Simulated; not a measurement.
## How the surface energy of the (110) face (lowest termination tried) of rock-salt MgS moves with the method

No measured value is used here.

```json
[
 {"level (code)": "PBE", "value (J/m²)": "[?]"},
 {"level (code)": "PBEsol", "value (J/m²)": "1.02"},
 {"level (code)": "r²SCAN", "value (J/m²)": "1.03"}
]
```

Problem. Fill in the missing entries.

Solution. 
- PBE, value (J/m²): 0.89

Computed faces are unreconstructed. Each level is taken at its own relaxed cell. The program's density-functional and Hartree–Fock values are scalar-relativistic unless marked +SOC, with PAW data made under PBE.
